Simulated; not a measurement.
in.yaml

```yaml
crystal:
  periodic: [false, false, false]
  atoms:
    - {symbol: P, position_ang: [0.000000, 0.000000, 0.000000]}
    - {symbol: H, position_ang: [0.000000, 0.000000, 3.108000]}
basis:
  gaussian: {orbitals: aug-cc-pVDZ}
magnetization: {spin_polarized: false}
hamiltonian: {xc: {name: B3LYP}}
correlation: {method: ccsdt_q, electrons: outside_noble_gas}
```

```sh
$ dft run in.yaml --threads 1 --pin off --events-out ev --progress --plain --max-ram 2393MiB
```

Log:

```
599 factors; integrals over basis functions are off by at most 2.5e-7 eV
mean field evaluation 1: about -9296.8224 eV, gradient 1.3e1 eV
mean field evaluation 2: about -9296.8218 eV, gradient 1.3e1 eV
mean field evaluation 4: about -9297.9702 eV, gradient 2.9e0 eV
mean field evaluation 8: about -9297.9702 eV, gradient 2.9e0 eV
mean field evaluation 16: about -9297.9499 eV, gradient 4.5e0 eV
mean field evaluation 32: about -9298.0200 eV, gradient 4.5e-1 eV
mean field -9298.02847194 eV, -341.6962439138 hartree, gradient 3.1e-6 eV, S^2 0.000000; 6 other end points of the search recorded, 0 dependent functions left out; unrestricted orbitals would lower it
mean field evaluation 64: about -9283.9672 eV, gradient 2.1e-3 eV
unrestricted determinant -9283.96723293 eV, -341.1795029110 hartree, S^2 2.0044
5 core orbitals not correlated: weight in the atoms' cores, before any rotation towards them, 1.000 or more for the frozen orbitals, at most 0.000 for the correlated occupied ones
reference -9279.44236781 eV, -341.0132171849 hartree; 3, 3 occupied and 28, 28 virtual orbitals, 599 factors
second order -4.02097542 eV of doubles, -0.21173355 eV of singles
cycle   1  -4.18179763 eV  change    -1.0e0 eV  update   1.3e-1
cycle   2  -4.71813696 eV  change   -5.4e-1 eV  update   9.6e-2
cycle   3  -5.04075859 eV  change   -3.2e-1 eV  update   7.4e-2
...
cycle  16  -6.14825983 eV  change   -1.2e-3 eV  update   2.0e-4
cycle  17  -6.14766911 eV  change    5.9e-4 eV  update   8.5e-5
cycle  18  -6.14795135 eV  change   -2.8e-4 eV  update   4.7e-5
cycle  19  -6.14771155 eV  change    2.4e-4 eV  update   2.2e-5
cycle  20  -6.14774584 eV  change   -3.4e-5 eV  update   8.1e-6
cycle  21  -6.14774737 eV  change   -1.5e-6 eV  update   3.7e-6
cycle  22  -6.14774903 eV  change   -1.7e-6 eV  update   1.5e-6
cycle  23  -6.14774968 eV  change   -6.5e-7 eV  update   6.6e-7
cycle  24  -6.14774848 eV  change    1.2e-6 eV  update   3.1e-7
cycle  25  -6.14774844 eV  change    4.0e-8 eV  update   1.4e-7
perturbative correction -0.06229006 eV, -0.0022891175 hartree
WARN: these amplitudes may be one of several solutions (largest doubles amplitude 0.86, level shift 4.78 eV)
Total energy: -9285.65240630 eV, -341.2414318903 hartree
```

The T1 diagnostic is 0.027.

Ran on 1 thread of Intel Xeon, shared host: 3.5 s wall, 0.14 GiB peak host memory.
